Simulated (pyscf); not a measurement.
**Concerted two-bond exchange: H₂P–GeH₃ -> H₂P–GeH₃**

Gas phase, singlet surface, charge 0. Bonds broken: P1–H3, Ge2–H5. Bonds formed: P1–H5, Ge2–H3. Optimised with ωB97X-D3(BJ)/def2-SVP in PySCF. MP2 and CC: frozen core, UHF for open shells. ΔMP2 is the change of the MP2 total energy from the triple- to the quadruple-zeta basis.

Transition state (Å):

```xyz
7

P      0.4054     1.5638    -0.1291
Ge    -0.2074    -1.1474     0.3592
H      1.1338    -0.3884     0.4877
H     -0.7850     1.7305    -0.9061
H     -1.1511    -0.2234    -0.4284
H     -0.7895    -1.4695     1.7324
H      0.0703    -2.3879    -0.4935
```

One imaginary mode, 723i cm⁻¹; descent along it reached the two sides named.

| bond | change | reactant side (Å) | saddle | product side |
|---|---|---|---|---|
| P1–H3 | breaks | 1.424 | 2.173 | 3.2 |
| Ge2–H5 | breaks | 1.536 | 1.538 | 2.8 |
| P1–H5 | forms | 3.2 | 2.389 | 1.424 |
| Ge2–H3 | forms | 2.8 | 1.546 | 1.536 |

Electronic energies relative to the reactant's lowest minimum found (eV):

```csv
level,barrier,reaction energy,reverse barrier
ωB97X-D3(BJ)/def2-TZVP,3.71,0.00,3.71
PBE/def2-TZVP,3.52,0.00,3.52
r²SCAN/def2-TZVP,3.69,0.00,3.69
B3LYP-D3(BJ)/def2-TZVP,3.52,0.00,3.52
PBE0-D3(BJ)/def2-TZVP,3.65,0.00,3.65
M06-2X/def2-TZVP,3.56,0.00,3.56
ωB97M-D3(BJ)/def2-TZVP,3.51,0.00,3.51
HF/def2-TZVP,3.64,0.00,3.64
MP2/def2-QZVPP,3.71,0.00,3.71
CCSD/def2-TZVPP,3.55,0.00,3.55
CCSD(T)/def2-TZVPP,3.54,0.00,3.54
CCSD(T)/def2-TZVPP + ΔMP2(QZVPP),3.51,0.00,3.51
```

With CCSD(T)/def2-TZVPP + ΔMP2(QZVPP) energies and thermal terms (ideal gas, 1 atm, RRHO with modes under 100 cm⁻¹ raised to 100, one conformer, R ln 2 for rigid chiral ones), in eV:

| T (K) | ΔH‡ | ΔG‡ | ΔH | ΔG |
|---|---|---|---|---|
| 298 | 3.43 | 3.39 | 0.00 | 0.00 |
| 600 | 3.42 | 3.36 | 0.00 | 0.00 |
| 900 | 3.41 | 3.33 | 0.00 | 0.00 |
| 1200 | 3.39 | 3.31 | 0.00 | 0.00 |

The same reactants have a lower exit, to H₂P–GeH: [singlet] + H₂ (barrier +2.31 eV at ωB97M-D3(BJ), against +3.51 eV here). One saddle was located; it need not be the lowest between these sides. The saddle's closed-shell solution is unstable to symmetry breaking, while the reactant's is stable. All barriers here keep the saddle closed-shell, so they may be too high; treat them with care. The CCSD(T) − MP2 part came from the unnamed code, without density fitting, on the same reference. The frozen core leaves the outer d or s,p core shells of the metals and heavy elements correlated in the MP2 and CC values, and def2-TZVPP describes them poorly, which can shift differences by a few kcal/mol. Elements up to Kr have no core potential and no relativistic terms here.
